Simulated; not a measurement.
Stretching the Na1–F2 bond in NaF (multiplicity 1 held). Energies count from the point at 1.927 Å.


R- and RO- levels are restricted; in cc, def2 and unpolarised 6-31G sets they are followed outwards from rest.

Correlated levels freeze the cores.

Programs: an electronic-structure code (Gaussian basis) for Hartree–Fock, density functionals and correlated methods. Each number belongs to the level named beside it.

Energies in kJ/mol.

| R (Å) | R-HF/def2-SVPD | R-SCS-MP2/def2-SVPD | R-CCSD/def2-SVPD | R-CCSD(T)/def2-SVPD |
|---|---|---|---|---|
| 1.542 | 177 | 194 | 192 | 193 |
| 1.734 | 31 | 39 | 38 | 39 |
| 1.927 | 0 | 0 | 0 | 0 |
| 2.120 | 14 | 8 | 9 | 8 |
| 2.312 | 45 | 33 | 35 | 34 |
| 2.601 | 99 | 82 | 85 | 82 |
| 2.891 | 149 | 129 | 133 | 129 |
| 3.372 | 219 | 197 | 201 | 197 |
| 3.854 | 273 | 252 | 256 | 252 |
| 4.432 | 322 | 302 | 306 | 302 |
| 5.203 | 370 | 351 | 355 | 351 |
| 6.166 | 413 | 394 | 398 | 395 |
| 7.708 | 458 | 440 | 444 | 441 |

Doubts at one or more of the structures used: a restricted determinant that unrestricted orbitals would lower (R-HF/def2-SVPD, R-SCS-MP2/def2-SVPD, R-CCSD/def2-SVPD, R-CCSD(T)/def2-SVPD).

The program is a first-principles code.
